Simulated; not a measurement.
B20 (FeSi-type) RuSi: elastic constant C12 by level of theory

No measured value is used here.

| level (code) | value (GPa) | cell (Å³/atom) |
|---|---|---|
| LDA | 188 | 12.68 |
| PBE | 163 | 13.28 |
| PBEsol | 180 | 12.89 |
| r²SCAN | 171 | 13.02 |
| HSE06 | 183 | 12.84 |

Each level is taken at its own relaxed cell. Cutoffs and k meshes differ between the levels. The program's density-functional and Hartree–Fock values are scalar-relativistic unless marked +SOC, with PAW data made under PBE.

The program is a quantum-chemistry and plane-wave code.
